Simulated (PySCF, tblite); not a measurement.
# H₃NO: bond homolysis, part 3 of 3

tblite 0.8.0 and PySCF 2.14.0. Atoms count from 0. Earlier steps stand in the parts before.

### 31 Single point (NH₂ radical): wavefunction

Geometry: PBE0-D3(BJ)/def2-SVP.

The job: settings as JSON, then the geometry in Å.

```
{"job": {"kind": "sp", "xc": "MP2", "basis": "jun-cc-pV(T+d)Z", "grid": 2}, "charge": 0, "multiplicity": 2}
N      0.426006    -0.239901     0.129773
H      1.072239     0.070023    -0.615573
H      0.218361    -1.207581    -0.169752
```

Method: wavefunction single point, frozen core, gas phase.

Log:

```text
final grid: 21736 points
cycle   1  E = -55.5669400779  dE = -3.275e-01  |g| = 1.850e-01  |ddm| = 6.572e-01
cycle   2  E = -55.5848553261  dE = -1.792e-02  |g| = 5.669e-02  |ddm| = 1.051e-01
cycle   3  E = -55.5865330824  dE = -1.678e-03  |g| = 2.138e-02  |ddm| = 3.766e-02
cycle   4  E = -55.5869722092  dE = -4.391e-04  |g| = 9.505e-03  |ddm| = 2.031e-02
cycle   5  E = -55.5870891469  dE = -1.169e-04  |g| = 4.289e-03  |ddm| = 1.174e-02
cycle   6  E = -55.5871251567  dE = -3.601e-05  |g| = 1.519e-03  |ddm| = 7.951e-03
cycle   7  E = -55.5871308108  dE = -5.654e-06  |g| = 5.188e-04  |ddm| = 3.179e-03
cycle   8  E = -55.5871314994  dE = -6.886e-07  |g| = 1.099e-04  |ddm| = 1.463e-03
cycle   9  E = -55.5871315204  dE = -2.098e-08  |g| = 2.710e-05  |ddm| = 2.095e-04
cycle  10  E = -55.5871315216  dE = -1.220e-09  |g| = 5.686e-06  |ddm| = 4.537e-05
converged SCF energy = -55.5871315216
E(HF, exact integrals) = -55.5871322400
E(MP2) = -55.7739970711
```

Run time: 0.42 s. Hardware: 1 thread of Arm Neoverse V2, shared host.

### 32 Single point (HO radical): wavefunction

Geometry: PBE0-D3(BJ)/def2-SVP.

The job: settings as JSON, then the geometry in Å.

```
{"job": {"kind": "sp", "xc": "MP2", "basis": "jun-cc-pV(T+d)Z", "grid": 2}, "charge": 0, "multiplicity": 2}
O     -0.736488     0.479084    -0.139377
H     -0.942474     0.916179     0.709222
```

Level: wavefunction single point, frozen core, gas phase.

Log:

```text
final grid: 16584 points
cycle   1  E = -75.4035738218  dE = -3.562e-01  |g| = 1.968e-01  |ddm| = 5.781e-01
cycle   2  E = -75.4196340774  dE = -1.606e-02  |g| = 4.600e-02  |ddm| = 1.219e-01
cycle   3  E = -75.4207869528  dE = -1.153e-03  |g| = 1.772e-02  |ddm| = 2.731e-02
cycle   4  E = -75.4210424080  dE = -2.555e-04  |g| = 7.833e-03  |ddm| = 1.620e-02
cycle   5  E = -75.4210966640  dE = -5.426e-05  |g| = 3.864e-03  |ddm| = 6.347e-03
cycle   6  E = -75.4211201523  dE = -2.349e-05  |g| = 1.401e-03  |ddm| = 5.889e-03
cycle   7  E = -75.4211241864  dE = -4.034e-06  |g| = 4.811e-04  |ddm| = 2.593e-03
cycle   8  E = -75.4211246854  dE = -4.990e-07  |g| = 1.066e-04  |ddm| = 1.155e-03
cycle   9  E = -75.4211247031  dE = -1.772e-08  |g| = 3.193e-05  |ddm| = 1.938e-04
cycle  10  E = -75.4211247047  dE = -1.598e-09  |g| = 5.490e-06  |ddm| = 5.225e-05
converged SCF energy = -75.4211247047
E(HF, exact integrals) = -75.4211283279
E(MP2) = -75.6235273371
```

It took 0.21 s on 1 thread of Arm Neoverse V2, shared host.

### 33 Single point (H2NO radical, N[O]): wavefunction

Geometry: PBE0-D3(BJ)/def2-SVP.

The job: settings as JSON, then the geometry in Å.

```
{"job": {"kind": "sp", "xc": "MP2", "basis": "jun-cc-pV(T+d)Z", "grid": 2}, "charge": 0, "multiplicity": 2}
N      0.247286    -0.245722    -0.263373
O     -0.437524     0.476192     0.505521
H      1.069645     0.134561    -0.737940
H      0.086284    -1.254703    -0.308708
```

With the program's defaults for keys left out, this is: wavefunction single point, frozen core, gas phase.

Log:

```text
final grid: 32944 points
cycle   1  E = -130.3300102436  dE =  1.953e-01  |g| = 4.942e-01  |ddm| = 9.354e-01
cycle   2  E = -130.3860120319  dE = -5.600e-02  |g| = 4.141e-01  |ddm| = 3.727e-01
cycle   3  E = -130.4414475783  dE = -5.544e-02  |g| = 5.274e-02  |ddm| = 1.601e-01
cycle   4  E = -130.4451566645  dE = -3.709e-03  |g| = 3.232e-02  |ddm| = 5.280e-02
cycle   5  E = -130.4470790876  dE = -1.922e-03  |g| = 2.267e-02  |ddm| = 3.674e-02
cycle   6  E = -130.4486440356  dE = -1.565e-03  |g| = 1.547e-02  |ddm| = 3.961e-02
cycle   7  E = -130.4495868316  dE = -9.428e-04  |g| = 7.097e-03  |ddm| = 4.140e-02
cycle   8  E = -130.4497976551  dE = -2.108e-04  |g| = 2.554e-03  |ddm| = 2.324e-02
cycle   9  E = -130.4498171727  dE = -1.952e-05  |g| = 9.266e-04  |ddm| = 6.947e-03
cycle  10  E = -130.4498189559  dE = -1.783e-06  |g| = 2.820e-04  |ddm| = 2.008e-03
cycle  11  E = -130.4498190871  dE = -1.312e-07  |g| = 8.615e-05  |ddm| = 5.426e-04
cycle  12  E = -130.4498190978  dE = -1.073e-08  |g| = 2.843e-05  |ddm| = 1.730e-04
cycle  13  E = -130.4498190989  dE = -1.148e-09  |g| = 1.443e-05  |ddm| = 5.907e-05
converged SCF energy = -130.4498190989
E(HF, exact integrals) = -130.4498648627
E(MP2) = -130.8792473670
```

Wall time 2.6 s (1 thread of Arm Neoverse V2, shared host).

### 34 Single point (H radical): wavefunction

Geometry: atom.

The job: settings as JSON, then the geometry in Å.

```
{"job": {"kind": "sp", "xc": "MP2", "basis": "jun-cc-pV(T+d)Z", "grid": 2}, "charge": 0, "multiplicity": 2}
H      0.000000     0.000000     0.000000
```

Level: wavefunction single point, frozen core, gas phase.

Log:

```text
final grid: 5376 points
cycle   1  E = -0.4905850801  dE = -1.680e-01  |g| = 7.208e-02  |ddm| = 4.055e-01
cycle   2  E = -0.4984181787  dE = -7.833e-03  |g| = 2.800e-02  |ddm| = 1.456e-01
cycle   3  E = -0.4998097698  dE = -1.392e-03  |g| = 1.956e-04  |ddm| = 9.042e-02
cycle   4  E = -0.4998098110  dE = -4.117e-08  |g| = 2.474e-05  |ddm| = 4.152e-04
cycle   5  E = -0.4998098113  dE = -2.917e-10  |g| = 2.774e-08  |ddm| = 3.979e-05
converged SCF energy = -0.4998098113
E(HF, exact integrals) = -0.4998098113
```

It took 0.02 s on 1 thread of Arm Neoverse V2, shared host.

### 35 Single point (H2NO radical, [NH]O): wavefunction

Geometry: PBE0-D3(BJ)/def2-SVP.

The job: settings as JSON, then the geometry in Å.

```
{"job": {"kind": "sp", "xc": "MP2", "basis": "jun-cc-pV(T+d)Z", "grid": 2}, "charge": 0, "multiplicity": 2}
N      0.331434    -0.314088     0.280564
O     -0.830928     0.302039     0.002638
H      0.285491    -1.127252    -0.352663
H     -0.837104     1.080953     0.575275
```

Method: wavefunction single point, frozen core, gas phase.

Log:

```text
final grid: 32944 points
cycle   1  E = -130.3956836908  dE = -2.120e-02  |g| = 2.986e-01  |ddm| = 9.896e-01
cycle   2  E = -130.4310825206  dE = -3.540e-02  |g| = 1.318e-01  |ddm| = 2.238e-01
cycle   3  E = -130.4384735605  dE = -7.391e-03  |g| = 5.333e-02  |ddm| = 7.858e-02
cycle   4  E = -130.4405029887  dE = -2.029e-03  |g| = 2.015e-02  |ddm| = 4.328e-02
cycle   5  E = -130.4411581026  dE = -6.551e-04  |g| = 1.100e-02  |ddm| = 2.607e-02
cycle   6  E = -130.4413888823  dE = -2.308e-04  |g| = 5.597e-03  |ddm| = 1.608e-02
cycle   7  E = -130.4414671653  dE = -7.828e-05  |g| = 2.269e-03  |ddm| = 1.136e-02
cycle   8  E = -130.4414793341  dE = -1.217e-05  |g| = 7.928e-04  |ddm| = 5.154e-03
cycle   9  E = -130.4414805985  dE = -1.264e-06  |g| = 3.419e-04  |ddm| = 1.696e-03
cycle  10  E = -130.4414808352  dE = -2.367e-07  |g| = 1.534e-04  |ddm| = 7.251e-04
cycle  11  E = -130.4414808888  dE = -5.361e-08  |g| = 5.283e-05  |ddm| = 4.083e-04
cycle  12  E = -130.4414808949  dE = -6.116e-09  |g| = 1.935e-05  |ddm| = 1.382e-04
converged SCF energy = -130.4414808949
E(HF, exact integrals) = -130.4415194236
E(MP2) = -130.8685691145
```

Run time: 2.6 s. Hardware: 1 thread of Arm Neoverse V2, shared host.

### 36 Bond homolysis: MP2/jun-cc-pV(T+d)Z

This step combines the energies above: geometries from PBE0-D3(BJ)/def2-SVP, zero-point and thermal terms from PBE0-D3(BJ)/def2-SVP.

The job: settings as JSON, then the geometry in Å.

```
{"job": {"kind": "bd", "cap": 8, "geom": {"xc": "PBE0", "basis": "def2-SVP", "d3": "d3bj", "grid": 1}, "hess": 1, "level": {"xc": "MP2", "basis": "jun-cc-pV(T+d)Z"}}, "charge": 0, "multiplicity": 1}
N      0.420350    -0.252160     0.116593
O     -0.755648     0.488198    -0.126233
H      1.088257     0.072878    -0.585842
H      0.192548    -1.208464    -0.163257
H     -0.928826     0.904532     0.724419
```

Output (the driver's rows laid out field by field):

```text
homolysis bond by bond, MP2/jun-cc-pV(T+d)Z // PBE0-D3(BJ)/def2-SVP

row 1
  atoms                   0 1
  elements                N O
  length                  1.4107
  fragments               formula H2N, charge 0, multiplicity 2, smiles [NH2], kept yes, pieces 1, point_group C2v, largest_spin N 1.093; formula HO, charge 0, multiplicity 2, smiles [OH], kept yes, pieces 1, point_group Cinfv, largest_spin O 1.044
  electronic              309.72
  zero_kelvin             275.29
  enthalpy                283.03
  free_energy             239.82

row 2
  atoms                   1 4
  elements                O H
  length                  0.9628
  fragments               formula H2NO, charge 0, multiplicity 2, smiles N[O], kept yes, pieces 1, point_group Cs, largest_spin O 0.713; formula H, charge 0, multiplicity 2, smiles [H], kept yes, pieces 1
  electronic              358.21
  zero_kelvin             319.78
  enthalpy                327.21
  free_energy             289.56

row 3
  atoms                   0 2
  elements                N H
  length                  1.0223
  fragments               formula H2NO, charge 0, multiplicity 2, smiles [NH]O, kept yes, pieces 1, point_group Cs, largest_spin N 0.957; formula H, charge 0, multiplicity 2, smiles [H], kept yes, pieces 1
  electronic              386.24
  zero_kelvin             351.4
  enthalpy                356.96
  free_energy             323.07
```

Run time: 8.2 s. Hardware: 1 thread of Arm Neoverse V2, shared host.

Dissociation energies (kJ/mol, gas phase, 298 K for the thermal columns):

```csv
bond,fragments,electronic,enthalpy,free energy
N0–O1,[NH2] + [OH],309.7,283.0,239.8
O1–H4,N[O] + [H],358.2,327.2,289.6
N0–H2,[NH]O + [H],386.2,357.0,323.1
```

### 37 Single point (H3NO): HF/jun-cc-pV(T+d)Z

Geometry: PBE0-D3(BJ)/def2-SVP.

The job: settings as JSON, then the geometry in Å.

```
{"job": {"kind": "sp", "xc": "HF", "basis": "jun-cc-pV(T+d)Z", "grid": 2}, "charge": 0, "multiplicity": 1}
N      0.420350    -0.252160     0.116593
O     -0.755648     0.488198    -0.126233
H      1.088257     0.072878    -0.585842
H      0.192548    -1.208464    -0.163257
H     -0.928826     0.904532     0.724419
```

Log:

```text
final grid: 38320 points
cycle   1  E = -131.0063351885  dE =  1.200e-02  |g| = 4.369e-01  |ddm| = 1.344e+00
cycle   2  E = -131.0352700485  dE = -2.893e-02  |g| = 2.393e-01  |ddm| = 3.124e-01
cycle   3  E = -131.0443203379  dE = -9.050e-03  |g| = 4.687e-02  |ddm| = 1.146e-01
cycle   4  E = -131.0448682212  dE = -5.479e-04  |g| = 9.651e-03  |ddm| = 3.347e-02
cycle   5  E = -131.0449266830  dE = -5.846e-05  |g| = 3.147e-03  |ddm| = 1.492e-02
cycle   6  E = -131.0449332127  dE = -6.530e-06  |g| = 1.297e-03  |ddm| = 4.877e-03
cycle   7  E = -131.0449343344  dE = -1.122e-06  |g| = 3.356e-04  |ddm| = 2.359e-03
cycle   8  E = -131.0449344191  dE = -8.467e-08  |g| = 8.290e-05  |ddm| = 6.180e-04
cycle   9  E = -131.0449344249  dE = -5.744e-09  |g| = 2.732e-05  |ddm| = 1.542e-04
converged SCF energy = -131.0449344249
```

Run time: 0.28 s. Hardware: 1 thread of Arm Neoverse V2, shared host.

### 38 Single point (NH2 radical): HF/jun-cc-pV(T+d)Z

Geometry: PBE0-D3(BJ)/def2-SVP.

The job: settings as JSON, then the geometry in Å.

```
{"job": {"kind": "sp", "xc": "HF", "basis": "jun-cc-pV(T+d)Z", "grid": 2}, "charge": 0, "multiplicity": 2}
N      0.426006    -0.239901     0.129773
H      1.072239     0.070023    -0.615573
H      0.218361    -1.207581    -0.169752
```

Log:

```text
final grid: 21736 points
cycle   1  E = -55.5669400779  dE = -3.275e-01  |g| = 1.850e-01  |ddm| = 6.572e-01
cycle   2  E = -55.5848553261  dE = -1.792e-02  |g| = 5.669e-02  |ddm| = 1.051e-01
cycle   3  E = -55.5865330824  dE = -1.678e-03  |g| = 2.138e-02  |ddm| = 3.766e-02
cycle   4  E = -55.5869722092  dE = -4.391e-04  |g| = 9.505e-03  |ddm| = 2.031e-02
cycle   5  E = -55.5870891469  dE = -1.169e-04  |g| = 4.289e-03  |ddm| = 1.174e-02
cycle   6  E = -55.5871251567  dE = -3.601e-05  |g| = 1.519e-03  |ddm| = 7.951e-03
cycle   7  E = -55.5871308108  dE = -5.654e-06  |g| = 5.188e-04  |ddm| = 3.179e-03
cycle   8  E = -55.5871314994  dE = -6.886e-07  |g| = 1.099e-04  |ddm| = 1.463e-03
cycle   9  E = -55.5871315204  dE = -2.098e-08  |g| = 2.710e-05  |ddm| = 2.095e-04
cycle  10  E = -55.5871315216  dE = -1.220e-09  |g| = 5.686e-06  |ddm| = 4.537e-05
converged SCF energy = -55.5871315216
```

Run time: 0.14 s. Hardware: 1 thread of Arm Neoverse V2, shared host.

### 39 Single point (HO radical): HF/jun-cc-pV(T+d)Z

Geometry: PBE0-D3(BJ)/def2-SVP.

The job: settings as JSON, then the geometry in Å.

```
{"job": {"kind": "sp", "xc": "HF", "basis": "jun-cc-pV(T+d)Z", "grid": 2}, "charge": 0, "multiplicity": 2}
O     -0.736488     0.479084    -0.139377
H     -0.942474     0.916179     0.709222
```

Log:

```text
final grid: 16584 points
cycle   1  E = -75.4035738218  dE = -3.562e-01  |g| = 1.968e-01  |ddm| = 5.781e-01
cycle   2  E = -75.4196340774  dE = -1.606e-02  |g| = 4.600e-02  |ddm| = 1.219e-01
cycle   3  E = -75.4207869528  dE = -1.153e-03  |g| = 1.772e-02  |ddm| = 2.731e-02
cycle   4  E = -75.4210424080  dE = -2.555e-04  |g| = 7.833e-03  |ddm| = 1.620e-02
cycle   5  E = -75.4210966640  dE = -5.426e-05  |g| = 3.864e-03  |ddm| = 6.347e-03
cycle   6  E = -75.4211201523  dE = -2.349e-05  |g| = 1.401e-03  |ddm| = 5.889e-03
cycle   7  E = -75.4211241864  dE = -4.034e-06  |g| = 4.811e-04  |ddm| = 2.593e-03
cycle   8  E = -75.4211246854  dE = -4.990e-07  |g| = 1.066e-04  |ddm| = 1.155e-03
cycle   9  E = -75.4211247031  dE = -1.772e-08  |g| = 3.193e-05  |ddm| = 1.938e-04
cycle  10  E = -75.4211247047  dE = -1.598e-09  |g| = 5.490e-06  |ddm| = 5.225e-05
converged SCF energy = -75.4211247047
```

Wall time 0.09 s (1 thread of Arm Neoverse V2, shared host).

### 40 Single point (H2NO radical, N[O]): HF/jun-cc-pV(T+d)Z

Geometry: PBE0-D3(BJ)/def2-SVP.

The job: settings as JSON, then the geometry in Å.

```
{"job": {"kind": "sp", "xc": "HF", "basis": "jun-cc-pV(T+d)Z", "grid": 2}, "charge": 0, "multiplicity": 2}
N      0.247286    -0.245722    -0.263373
O     -0.437524     0.476192     0.505521
H      1.069645     0.134561    -0.737940
H      0.086284    -1.254703    -0.308708
```

Log:

```text
final grid: 32944 points
cycle   1  E = -130.3300102436  dE =  1.953e-01  |g| = 4.942e-01  |ddm| = 9.354e-01
cycle   2  E = -130.3860120319  dE = -5.600e-02  |g| = 4.141e-01  |ddm| = 3.727e-01
cycle   3  E = -130.4414475783  dE = -5.544e-02  |g| = 5.274e-02  |ddm| = 1.601e-01
cycle   4  E = -130.4451566645  dE = -3.709e-03  |g| = 3.232e-02  |ddm| = 5.280e-02
cycle   5  E = -130.4470790876  dE = -1.922e-03  |g| = 2.267e-02  |ddm| = 3.674e-02
cycle   6  E = -130.4486440356  dE = -1.565e-03  |g| = 1.547e-02  |ddm| = 3.961e-02
cycle   7  E = -130.4495868316  dE = -9.428e-04  |g| = 7.097e-03  |ddm| = 4.140e-02
cycle   8  E = -130.4497976551  dE = -2.108e-04  |g| = 2.554e-03  |ddm| = 2.324e-02
cycle   9  E = -130.4498171727  dE = -1.952e-05  |g| = 9.266e-04  |ddm| = 6.947e-03
cycle  10  E = -130.4498189559  dE = -1.783e-06  |g| = 2.820e-04  |ddm| = 2.008e-03
cycle  11  E = -130.4498190871  dE = -1.312e-07  |g| = 8.615e-05  |ddm| = 5.426e-04
cycle  12  E = -130.4498190978  dE = -1.073e-08  |g| = 2.843e-05  |ddm| = 1.730e-04
cycle  13  E = -130.4498190989  dE = -1.148e-09  |g| = 1.443e-05  |ddm| = 5.907e-05
converged SCF energy = -130.4498190989
```

Run time: 0.53 s. Hardware: 1 thread of Arm Neoverse V2, shared host.

### 41 Single point (H radical): HF/jun-cc-pV(T+d)Z

Geometry: atom.

The job: settings as JSON, then the geometry in Å.

```
{"job": {"kind": "sp", "xc": "HF", "basis": "jun-cc-pV(T+d)Z", "grid": 2}, "charge": 0, "multiplicity": 2}
H      0.000000     0.000000     0.000000
```

Log:

```text
final grid: 5376 points
cycle   1  E = -0.4905850801  dE = -1.680e-01  |g| = 7.208e-02  |ddm| = 4.055e-01
cycle   2  E = -0.4984181787  dE = -7.833e-03  |g| = 2.800e-02  |ddm| = 1.456e-01
cycle   3  E = -0.4998097698  dE = -1.392e-03  |g| = 1.956e-04  |ddm| = 9.042e-02
cycle   4  E = -0.4998098110  dE = -4.117e-08  |g| = 2.474e-05  |ddm| = 4.152e-04
cycle   5  E = -0.4998098113  dE = -2.917e-10  |g| = 2.774e-08  |ddm| = 3.979e-05
converged SCF energy = -0.4998098113
```

Wall time 0.02 s (1 thread of Arm Neoverse V2, shared host).

### 42 Single point (H2NO radical, [NH]O): HF/jun-cc-pV(T+d)Z

Geometry: PBE0-D3(BJ)/def2-SVP.

The job: settings as JSON, then the geometry in Å.

```
{"job": {"kind": "sp", "xc": "HF", "basis": "jun-cc-pV(T+d)Z", "grid": 2}, "charge": 0, "multiplicity": 2}
N      0.331434    -0.314088     0.280564
O     -0.830928     0.302039     0.002638
H      0.285491    -1.127252    -0.352663
H     -0.837104     1.080953     0.575275
```

Log:

```text
final grid: 32944 points
cycle   1  E = -130.3956836908  dE = -2.120e-02  |g| = 2.986e-01  |ddm| = 9.896e-01
cycle   2  E = -130.4310825206  dE = -3.540e-02  |g| = 1.318e-01  |ddm| = 2.238e-01
cycle   3  E = -130.4384735605  dE = -7.391e-03  |g| = 5.333e-02  |ddm| = 7.858e-02
cycle   4  E = -130.4405029887  dE = -2.029e-03  |g| = 2.015e-02  |ddm| = 4.328e-02
cycle   5  E = -130.4411581026  dE = -6.551e-04  |g| = 1.100e-02  |ddm| = 2.607e-02
cycle   6  E = -130.4413888823  dE = -2.308e-04  |g| = 5.597e-03  |ddm| = 1.608e-02
cycle   7  E = -130.4414671653  dE = -7.828e-05  |g| = 2.269e-03  |ddm| = 1.136e-02
cycle   8  E = -130.4414793341  dE = -1.217e-05  |g| = 7.928e-04  |ddm| = 5.154e-03
cycle   9  E = -130.4414805985  dE = -1.264e-06  |g| = 3.419e-04  |ddm| = 1.696e-03
cycle  10  E = -130.4414808352  dE = -2.367e-07  |g| = 1.534e-04  |ddm| = 7.251e-04
cycle  11  E = -130.4414808888  dE = -5.361e-08  |g| = 5.283e-05  |ddm| = 4.083e-04
cycle  12  E = -130.4414808949  dE = -6.116e-09  |g| = 1.935e-05  |ddm| = 1.382e-04
converged SCF energy = -130.4414808949
```

It took 0.51 s on 1 thread of Arm Neoverse V2, shared host.

### 43 Bond homolysis: HF/jun-cc-pV(T+d)Z

This step combines the energies above: geometries from PBE0-D3(BJ)/def2-SVP, zero-point and thermal terms from PBE0-D3(BJ)/def2-SVP.

The job: settings as JSON, then the geometry in Å.

```
{"job": {"kind": "bd", "cap": 8, "geom": {"xc": "PBE0", "basis": "def2-SVP", "d3": "d3bj", "grid": 1}, "hess": 1, "level": {"xc": "HF", "basis": "jun-cc-pV(T+d)Z"}}, "charge": 0, "multiplicity": 1}
N      0.420350    -0.252160     0.116593
O     -0.755648     0.488198    -0.126233
H      1.088257     0.072878    -0.585842
H      0.192548    -1.208464    -0.163257
H     -0.928826     0.904532     0.724419
```

Output (the driver's rows laid out field by field):

```text
homolysis bond by bond, HF/jun-cc-pV(T+d)Z // PBE0-D3(BJ)/def2-SVP

row 1
  atoms                   0 1
  elements                N O
  length                  1.4107
  fragments               formula H2N, charge 0, multiplicity 2, smiles [NH2], kept yes, pieces 1, point_group C2v, largest_spin N 1.093; formula HO, charge 0, multiplicity 2, smiles [OH], kept yes, pieces 1, point_group Cinfv, largest_spin O 1.044
  electronic              96.3
  zero_kelvin             61.87
  enthalpy                69.6
  free_energy             26.4

row 2
  atoms                   1 4
  elements                O H
  length                  0.9628
  fragments               formula H2NO, charge 0, multiplicity 2, smiles N[O], kept yes, pieces 1, point_group Cs, largest_spin O 0.713; formula H, charge 0, multiplicity 2, smiles [H], kept yes, pieces 1
  electronic              250.22
  zero_kelvin             211.8
  enthalpy                219.23
  free_energy             181.58

row 3
  atoms                   0 2
  elements                N H
  length                  1.0223
  fragments               formula H2NO, charge 0, multiplicity 2, smiles [NH]O, kept yes, pieces 1, point_group Cs, largest_spin N 0.957; formula H, charge 0, multiplicity 2, smiles [H], kept yes, pieces 1
  electronic              272.12
  zero_kelvin             237.27
  enthalpy                242.83
  free_energy             208.94
```

Run time: 1.8 s. Hardware: 1 thread of Arm Neoverse V2, shared host.

Dissociation energies (kJ/mol, gas phase, 298 K for the thermal columns):

```csv
bond,fragments,electronic,enthalpy,free energy
N0–O1,[NH2] + [OH],96.3,69.6,26.4
O1–H4,N[O] + [H],250.2,219.2,181.6
N0–H2,[NH]O + [H],272.1,242.8,208.9
```

### 44 Outcome

The summary covers parts 1 to 3.

| quantity | value |
| --- | --- |
| strongest single infrared mode (GFN2-xTB) | 249 cm⁻¹, 229 km/mol |
| zero-point energy (GFN2-xTB) | 23.7 kcal/mol |
| point group | Cs |
| rotational constants (main isotopes) | 193.48, 26.32, 26.27 GHz |
| bond enthalpy (ΔH), N0–O1 (wB97X-D3(BJ)/def2-TZVP) | 264.4 kJ/mol |
| bond enthalpy (ΔH), O1–H4 (wB97X-D3(BJ)/def2-TZVP) | 299.1 kJ/mol |
| bond enthalpy (ΔH), N0–H2 (wB97X-D3(BJ)/def2-TZVP) | 339.8 kJ/mol |
| bond enthalpy (ΔH), N0–O1 (CCSD(T)/jun-cc-pV(T+d)Z) | 250.1 kJ/mol |
| bond enthalpy (ΔH), O1–H4 (CCSD(T)/jun-cc-pV(T+d)Z) | 320.5 kJ/mol |
| bond enthalpy (ΔH), N0–O1 (MP2/jun-cc-pV(T+d)Z) | 283.0 kJ/mol |
| bond enthalpy (ΔH), O1–H4 (MP2/jun-cc-pV(T+d)Z) | 327.2 kJ/mol |
| bond enthalpy (ΔH), N0–O1 (HF/jun-cc-pV(T+d)Z) | 69.6 kJ/mol |
| bond enthalpy (ΔH), O1–H4 (HF/jun-cc-pV(T+d)Z) | 219.2 kJ/mol |

**Reading.** All 9 modes are real, so the xTB geometry is a minimum. The strongest single mode, at 249 cm⁻¹, moves mainly H4. Unscaled tight-binding wavenumbers are off by several per cent, some by more. Its intensities can rank the bands wrongly. Relaxing lowered the energy by 0.021 eV in 6 steps; the close pair that moved most is N0–O1, from 1.432 to 1.411 Å (PBE0/def2-SVP). At wB97X-D3(BJ)/def2-TZVP the bond enthalpy (ΔH) runs from 264.4 kJ/mol (N0–O1) to 339.8 kJ/mol (N0–H2). At CCSD(T)/jun-cc-pV(T+d)Z the bond enthalpy (ΔH) runs from 250.1 kJ/mol (N0–O1) to 348.6 kJ/mol (N0–H2). At MP2/jun-cc-pV(T+d)Z the bond enthalpy (ΔH) runs from 283.0 kJ/mol (N0–O1) to 357.0 kJ/mol (N0–H2). At HF/jun-cc-pV(T+d)Z the bond enthalpy (ΔH) runs from 69.6 kJ/mol (N0–O1) to 242.8 kJ/mol (N0–H2). Hartree-Fock lacks correlation, so its bond and fragment energies are far off.
